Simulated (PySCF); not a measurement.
Level of theory: PBE-D3(BJ)/def2-TZVP (PySCF). Gas-phase values, no solvent. 

Reference species (SMILES): `C#N` (neutral, multiplicity 1).

| Quantity | Result |
|---|---|
| dipole moment | 2.93 D |

Changed species: `CC(=O)C#N` (whole molecule; the reference has whole molecule).

Question: Give the shifts of the dipole moment.

Answer: the dipole moment rises by 0.54 D, to 3.47 D.
